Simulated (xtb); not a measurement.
# C3H4FNS (SMILES NCC(F)=C=S) at GFN2-xTB

What is the vertical ionisation energy of C3H4FNS at GFN2-xTB? 

The results are computed with xtb 6.7.1.

16 further runs of the same task are left out: 16 set aside as unsound or not needed.

## 1. The structure to begin with

C3H4FNS: 10 atoms, total charge 0, spin state singlet. SMILES: `NCC(F)=C=S`. The shape is that of a GFN2-xTB optimisation. This is one conformer, not always the lowest.

Bond lengths: N1–C2 1.448 Å, C2–C3 1.511 Å, C3–F4 1.362 Å, C3–C5 1.304 Å, C5–S6 1.557 Å, N1–H7 1.012 Å, N1–H8 1.013 Å, C2–H9 1.103 Å, C2–H10 1.092 Å. Some angles: N1–C2–C3 109.6°, C2–C3–F4 114.1°, C2–C3–C5 123.8°, F4–C3–C5 122.1°, C3–C5–S6 173.7°, N1–C2–H9 114.2°, N1–C2–H10 108.6°, C3–C2–H9 106.6°, C3–C2–H10 108.9°, C2–N1–H7 111.5°.

## 2. Energy and forces at GFN2-xTB

File .CHRG:

```
0
```

File .UHF:

```
0
```

File geom.xyz:

```xyz
10

N      0.73922000    -0.97031000    -0.89095000
C      0.57224000    -0.19818000     0.32235000
C     -0.83955000     0.33473000     0.39282000
F     -1.76129000    -0.58357000     0.79463000
C     -1.17264000     1.55092000     0.06190000
S     -1.40308000     3.04071000    -0.32682000
H      1.70320000    -1.24732000    -1.02476000
H      0.15598000    -1.79854000    -0.87673000
H      0.73873000    -0.77235000     1.24988000
H      1.26719000     0.64392000     0.29768000
```

Started as:

```console
$ xtb geom.xyz --json --grad > out.txt 2> xtb.err
```

Output:

```text
* xtb version 6.7.1
[...]
          :  # basis functions                  34          :
[...]
          :  # electrons                        34          :
[...]
          :  Hamiltonian                  GFN2-xTB          :
[...]
          :  net charge                          0          :
          :  unpaired electrons                  0          :
[...]
   *** convergence criteria satisfied after 11 iterations ***
[...]
         ::                     SUMMARY                     ::
         :::::::::::::::::::::::::::::::::::::::::::::::::::::
         :: total energy             -19.276814931637 Eh    ::
         :: gradient norm              0.000989593659 Eh/a0 ::
         :: HOMO-LUMO gap              1.513865112107 eV    ::
         ::.................................................::
         :: SCC energy               -19.482821482724 Eh    ::
         :: -> isotropic ES            0.021314871294 Eh    ::
         :: -> anisotropic ES          0.002813256512 Eh    ::
         :: -> anisotropic XC          0.006999059083 Eh    ::
         :: -> dispersion             -0.006063643595 Eh    ::
         :: repulsion energy           0.206006551086 Eh    ::
         :: add. restraining           0.000000000000 Eh    ::
         :: total charge              -0.000000000000 e     ::
         :::::::::::::::::::::::::::::::::::::::::::::::::::::
[...]
        17        2.0000           -0.3756591             -10.2222 (HOMO)
        18                         -0.3200256              -8.7083 (LUMO)
[...]
     #   Z          covCN         q      C6AA      α(0)
     1   7 N        2.632    -0.327    28.429     7.919
     2   6 C        3.736     0.028    20.187     6.412
     3   6 C        2.758     0.126    25.226     8.225
     4   9 F        0.786    -0.218    11.428     3.993
     5   6 C        1.964     0.045    29.926     8.834
     6  16 S        0.989    -0.054   141.384    20.111
     7   1 H        0.860     0.150     1.404     1.856
     8   1 H        0.860     0.157     1.355     1.824
     9   1 H        0.923     0.044     2.396     2.421
    10   1 H        0.924     0.051     2.307     2.375
[...]
     #   Z sym  total        # sym  WBO       # sym  WBO       # sym  WBO
 ---------------------------------------------------------------------------
     1   7 N    3.035 --     2 C    1.030     8 H    0.963     7 H    0.959
     2   6 C    3.987 --     1 N    1.030    10 H    0.972     9 H    0.949
                             3 C    0.949
     3   6 C    3.863 --     5 C    1.755     2 C    0.949     4 F    0.932
                             6 S    0.207
     4   9 F    1.081 --     3 C    0.932
     5   6 C    3.923 --     6 S    2.024     3 C    1.755
     6  16 S    2.368 --     5 C    2.024     3 C    0.207
     7   1 H    0.974 --     1 N    0.959
     8   1 H    0.975 --     1 N    0.963
     9   1 H    0.998 --     2 C    0.949
    10   1 H    0.997 --     2 C    0.972
 ---------------------------------------------------------------------------
[...]
molecular dipole:
                 x           y           z       tot (Debye)
 q only:        0.856      -0.157      -0.045
   full:        1.043      -0.512       0.203       2.998
molecular quadrupole (traceless):
[...]
          | TOTAL ENERGY              -19.276814931637 Eh   |
          | GRADIENT NORM               0.000989593659 Eh/α |
          | HOMO-LUMO GAP               1.513865112107 eV   |
           -------------------------------------------------
[...]
```

Standard error:

```text
normal termination of xtb
```

Run time: 0.042 s. Hardware: 1 thread of Intel Xeon Platinum 8559C (Emerald Rapids), shared host.

## 3. The doublet cation

File struc.xyz:

```xyz
10
start
N      0.73922000    -0.97031000    -0.89095000
C      0.57224000    -0.19818000     0.32235000
C     -0.83955000     0.33473000     0.39282000
F     -1.76129000    -0.58357000     0.79463000
C     -1.17264000     1.55092000     0.06190000
S     -1.40308000     3.04071000    -0.32682000
H      1.70320000    -1.24732000    -1.02476000
H      0.15598000    -1.79854000    -0.87673000
H      0.73873000    -0.77235000     1.24988000
H      1.26719000     0.64392000     0.29768000
```

Started as:

```console
$ xtb struc.xyz --grad -c 1 -u 1 --json | tee out.txt
```

Output:

```text
* xtb version 6.7.1
[...]
          :  # basis functions                  34          :
[...]
          :  # electrons                        33          :
[...]
          :  Hamiltonian                  GFN2-xTB          :
[...]
          :  net charge                          1          :
          :  unpaired electrons                  1          :
[...]
   *** convergence criteria satisfied after 18 iterations ***
[...]
         ::                     SUMMARY                     ::
         :::::::::::::::::::::::::::::::::::::::::::::::::::::
         :: total energy             -18.793946161217 Eh    ::
         :: gradient norm              0.071839266096 Eh/a0 ::
         :: HOMO-LUMO gap              1.696445321882 eV    ::
         ::.................................................::
         :: SCC energy               -18.999952712304 Eh    ::
         :: -> isotropic ES            0.110948787673 Eh    ::
         :: -> anisotropic ES         -0.006559169560 Eh    ::
         :: -> anisotropic XC          0.006685641125 Eh    ::
         :: -> dispersion             -0.005445680249 Eh    ::
         :: repulsion energy           0.206006551086 Eh    ::
         :: add. restraining           0.000000000000 Eh    ::
         :: total charge               1.000000000000 e     ::
         :::::::::::::::::::::::::::::::::::::::::::::::::::::
[...]
        17        1.0899           -0.5864231             -15.9574 (HOMO)
        18                         -0.5240799             -14.2609 (LUMO)
[...]
     #   Z          covCN         q      C6AA      α(0)
     1   7 N        2.632    -0.233    26.122     7.591
     2   6 C        3.736    -0.001    20.675     6.489
     3   6 C        2.758     0.203    23.689     7.970
     4   9 F        0.786    -0.119    10.430     3.815
     5   6 C        1.964     0.019    30.567     8.928
     6  16 S        0.989     0.442   122.632    18.730
     7   1 H        0.860     0.217     1.022     1.583
     8   1 H        0.860     0.213     1.040     1.597
     9   1 H        0.923     0.147     1.411     1.858
    10   1 H        0.924     0.111     1.690     2.033
[...]
     #   Z sym  total        # sym  WBO       # sym  WBO       # sym  WBO
 ---------------------------------------------------------------------------
     1   7 N    3.146 --     2 C    1.044     8 H    0.938     7 H    0.932
                             6 S    0.111
     2   6 C    3.959 --     1 N    1.044     3 C    0.966    10 H    0.958
                             9 H    0.882
     3   6 C    3.824 --     5 C    1.625     4 F    1.024     2 C    0.966
                             6 S    0.124
     4   9 F    1.214 --     3 C    1.024
     5   6 C    3.943 --     6 S    2.185     3 C    1.625
     6  16 S    2.587 --     5 C    2.185     3 C    0.124     1 N    0.111
     7   1 H    0.948 --     1 N    0.932
     8   1 H    0.953 --     1 N    0.938
     9   1 H    0.960 --     2 C    0.882
    10   1 H    0.986 --     2 C    0.958
[...]
molecular dipole:
                 x           y           z       tot (Debye)
 q only:       -0.235       1.966      -0.271
   full:       -0.162       1.782      -0.093       4.553
molecular quadrupole (traceless):
[...]
          | TOTAL ENERGY              -18.793946161217 Eh   |
          | GRADIENT NORM               0.071839266096 Eh/α |
          | HOMO-LUMO GAP               1.696445321882 eV   |
           -------------------------------------------------
[...]
```

Standard error:

```text
normal termination of xtb
```

It took 0.042 s on 1 thread of Intel Xeon Platinum 8559C (Emerald Rapids), shared host.

## 4. What came out

At GFN2-xTB:

| quantity | value |
| --- | --- |
| singlet C3H4FNS: total energy | -19.27681 Eh |
| singlet C3H4FNS: dipole moment | 3.00 D |
| singlet C3H4FNS: HOMO energy | -10.22 eV |
| singlet C3H4FNS: LUMO energy | -8.71 eV |
| singlet C3H4FNS: HOMO–LUMO gap | 1.51 eV |
| singlet C3H4FNS: dispersion energy | -15.92 kJ/mol |
| singlet C3H4FNS: largest force on an atom | 0.030 eV/Å |
| singlet C3H4FNS: mean polarisability (D4 model) | 64.0 bohr³ |
| doublet cation: total energy | -18.79395 Eh |
| doublet cation: HOMO energy (partly filled) | -15.96 eV |
| doublet cation: LUMO energy | -14.26 eV |
| doublet cation: dispersion energy | -14.30 kJ/mol |
| doublet cation: largest force on an atom | 2.297 eV/Å |
| doublet cation: mean polarisability (D4 model) | 60.6 bohr³ |
| vertical ionisation energy (to the doublet cation) | 13.140 eV |

What this shows: The vertical ionisation energy comes to 13.14 eV (303 kcal/mol). No empirical shift is applied, and without it xTB methods put this difference several eV too high. Mulliken charges (doublet cation) run from -0.23 on N1 to +0.44 on S6.
